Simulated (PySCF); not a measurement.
**triplet CH4O: levels of theory compared**

Wanted: a comparison of 6 runs (U-r2SCAN/STO-3G, U-wB97X-V/STO-3G, UB2PLYP/STO-3G, NEVPT2(4,4)/STO-3G, UCISD/STO-3G, ROCCSD(T)/STO-3G) of triplet CH4O. 

Program for the calculation: PySCF 2.14.0.

8 further runs of the same task are left out: 8 set aside as unsound or not needed.

## (1) The system as given

CH4O: 6 atoms, total charge 0, spin state triplet. SMILES of the parent species: `CO`. Geometry: relaxed at PBE0-D4/def2-TZVP. That shape belongs to the parent species and isn't relaxed for this state.

Bond lengths: C1–O2 1.409 Å, C1–H3 1.090 Å, C1–H4 1.097 Å, C1–H5 1.097 Å, O2–H6 0.959 Å. Angles: C1–O2–H6 108.5°, O2–C1–H3 107.0°, O2–C1–H4 112.4°, O2–C1–H5 112.4°, H3–C1–H4 108.1°, H3–C1–H5 108.1°, H4–C1–H5 108.6°.

## (2) A single-point energy at U-r2SCAN/STO-3G (run 1)

Input file job.py:

```python
from pyscf import gto, dft

molecule = gto.Mole()
molecule.atom = '''
C   -0.088400  -0.207400  -0.275700
O   -0.165000   0.316500   1.030100
H   -0.864700  -0.968400  -0.360900
H    0.878800  -0.683600  -0.479200
H   -0.272700   0.554400  -1.043400
H    0.512100   0.988500   1.129100
'''
molecule.verbose = 3
molecule.charge = 0
molecule.basis = 'sto-3g'
molecule.max_memory = 1860
molecule.spin = 2
molecule.build()

ks = dft.UKS(molecule, xc='r2scan')
ks.conv_tol = 1e-10
ks.grids.level = 5
ks.kernel()
if not ks.converged:
    ks = ks.newton().run(ks.mo_coeff, ks.mo_occ)

e_tot = ks.e_tot
print('E(%s) = %.9f' % ('R2SCAN', e_tot))
```

Launch:

```
$ OMP_NUM_THREADS=1 python job.py
```

The log of the run:

```text
WARN: HOMO 0.211249043034379 >= LUMO -0.292844020519114

WARN: HOMO 0.329409160443358 >= LUMO 0.0354952446549859

WARN: HOMO 0.253547264366173 >= LUMO -0.0689204696099425

WARN: HOMO 0.244010839553971 >= LUMO -0.072878282021912

WARN: HOMO 0.242037335918581 >= LUMO -0.0685098947860855

WARN: HOMO 0.241889417480735 >= LUMO -0.0683178129880134

WARN: HOMO 0.241510538250948 >= LUMO -0.0685152109158734

WARN: HOMO 0.24154491698338 >= LUMO -0.0685317938442096

WARN: HOMO 0.241540229109291 >= LUMO -0.0685356167425581

WARN: HOMO 0.241540372875513 >= LUMO -0.0685354597092983

WARN: HOMO 0.241540310995099 >= LUMO -0.0685355551812015

converged SCF energy = -113.757516465694  <S^2> = 2.0014413  2S+1 = 3.0009607
E(R2SCAN) = -113.757516466
```

Wall time 5.1 s (1 thread of Arm Neoverse V2, shared host); peak memory 0.2 GiB.

## (3) A single-point energy at U-wB97X-V/STO-3G (run 2)

Input file calc.py:

```python
from pyscf import gto, dft

mol = gto.Mole()
mol.atom = '''
C     -0.088400    -0.207400    -0.275700
O     -0.165000     0.316500     1.030100
H     -0.864700    -0.968400    -0.360900
H      0.878800    -0.683600    -0.479200
H     -0.272700     0.554400    -1.043400
H      0.512100     0.988500     1.129100
'''
mol.spin = 2
mol.max_memory = 1860
mol.basis = 'sto-3g'
mol.verbose = 4
mol.build()

mf = dft.UKS(mol)
mf.xc = 'wb97x-v'
mf.grids.level = 5
mf.conv_tol = 1e-10
mf.nlcgrids.level = 1
mf.kernel()
if not mf.converged:
    mf = mf.newton().run(mf.mo_coeff, mf.mo_occ)

e_tot = mf.e_tot
print('E = %.10f Eh' % e_tot)
```

Launch:

```
$ OMP_NUM_THREADS=1 python calc.py
```

The log of the run:

```text
PySCF version 2.14.0

[... 72 lines left out ...]
[... the frontier-level lines of each cycle are left out ...]
[... 11 lines left out ...]
[... 11 lines left out ...]
[... 11 lines left out ...]
[... 11 lines left out ...]
[... 5 lines left out ...]

cycle= 11 E= -113.773260344959  delta_E= -8.57e-10  |g|= 6.12e-06  |ddm|= 0.000186


cycle= 12 E= -113.773260345064  delta_E= -1.05e-10  |g|= 1.17e-06  |ddm|= 6.9e-05


cycle= 13 E= -113.773260345069  delta_E= -4.15e-12  |g|= 2.29e-07  |ddm|= 1.28e-05


Extra cycle  E= -113.773260345069  delta_E= -2.27e-13  |g|= 1.04e-07  |ddm|= 8.9e-07
converged SCF energy = -113.773260345069  <S^2> = 2.0010381  2S+1 = 3.000692
E = -113.7732603451 Eh
```

It took 21 s on 1 thread of Arm Neoverse V2, shared host; peak memory 0.18 GiB.

Runs 3 to 5 aren't shown in full; the table further down has their settings and results.

## (4) The energy at ROCCSD(T)/STO-3G (run 6)

Input file run.py:

```python
from pyscf import gto, scf, cc

molecule = gto.Mole()
molecule.atom = '''
C     -0.167052    -0.391929    -0.520997
O     -0.311805     0.598098     1.946607
H     -1.634046    -1.830011    -0.682002
H      1.660691    -1.291817    -0.905557
H     -0.515328     1.047664    -1.971740
H      0.967729     1.867994     2.133690
'''
molecule.basis = 'sto-3g'
molecule.spin = 2
molecule.verbose = 3
molecule.max_memory = 1860
molecule.unit = 'bohr'
molecule.build()

mf = scf.ROHF(molecule)
mf.conv_tol = 1e-10
mf.kernel()
if not mf.converged:
    mf = mf.newton().run(mf.mo_coeff, mf.mo_occ)

mycc = cc.CCSD(mf, frozen=2)
mycc.kernel()
e_t = mycc.ccsd_t()
e_tot = mycc.e_tot + e_t
print(f'total energy: {e_tot:.8f} hartree')
```

Launch:

```
$ OMP_NUM_THREADS=1 python run.py
```

The log of the run:

```text
converged SCF energy = -113.17382868825

WARN: RCCSD method does not support ROHF method. ROHF object is converted to UHF object and UCCSD method is called.

E(UCCSD) = -113.280244376981  E_corr = -0.1064156887309436
UCCSD(T) correction = -0.000762094475281363
total energy: -113.28100647 hartree
```

Wall time 0.74 s (1 thread of Arm Neoverse V2, shared host); peak memory 0.12 GiB.

## (5) All runs side by side

| run | level | nlc grid | frozen core orbitals | energy (Eh) | dipole moment (D) of the reference | ⟨S²⟩ | wall time |
| --- | --- | --- | --- | --- | --- | --- | --- |
| 1 | U-r2SCAN/STO-3G | – | – | -113.757516 | 0.29 | 2.001 | 5.1 s |
| 2 | U-wB97X-V/STO-3G | 1 | – | -113.773260 | 0.33 | 2.001 | 21 s |
| 3 | UB2PLYP/STO-3G | – | 2 | -113.618432 | 0.38 | 2.003 | 3.6 s |
| 4 | NEVPT2(4,4)/STO-3G | – | – | -113.250684 | 0.68 | – | 0.84 s |
| 5 | UCISD/STO-3G | – | 2 | -113.275802 | 0.67 | 2.008 | 0.64 s |
| 6 | ROCCSD(T)/STO-3G | – | 2 | -113.281006 | 0.68 | 2.000 | 0.74 s |

## (6) Summary of results

```
                                          quantity          value
                               run 6: total energy  -113.28101 Eh
       run 6: dipole moment (Hartree–Fock density)         0.68 D
run 6: correlation energy (2 core orbitals frozen)     -107.2 mEh
                             run 6: (T) correction      -0.76 mEh
          run 6: ⟨S²⟩ of the reference determinant          2.000
                              run 6: T1 diagnostic          0.016
```

What this shows: Over runs 1, 2, 3 the dipole moment (its size) runs from 0.29 D (U-r2SCAN/STO-3G) to 0.38 D (UB2PLYP/STO-3G). A double hybrid's value is that of its SCF part. Totals of different functionals can't be ranked against each other. In runs 1, 2, 3, 4, 5, 6 the basis is minimal, so the values are rough. All runs together took 32 s, the longest 21 s.
